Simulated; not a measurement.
# InPS4 (I-4, No. 82)

These are PBE0 (plane waves, PAW) values and carry that method's errors.

Run with plane-wave cutoff 460 eV, 6×6×6 k mesh, Fermi–Dirac smearing 0.01 eV, scalar-relativistic PAW data made under PBE.

Cell: measured lattice: a = b = 5.623 Å, c = 9.058 Å, α = β = γ = 90.00°.

```
Quantity                                                          Result
-------------------------------------------  ---------------------------
band gap                                     4.23 eV (on the SCF k mesh)
smallest direct gap on the k points sampled                      4.38 eV
direct gap at Γ                                                  4.62 eV
```

Note: cell and atoms aren't relaxed at this level (largest force component 0.07 eV/Å, pressure 1.0 GPa).

Spin–orbit coupling is not included.

Static lattice: no zero-point or thermal effects.

Computing time: very roughly 14 core-minutes.
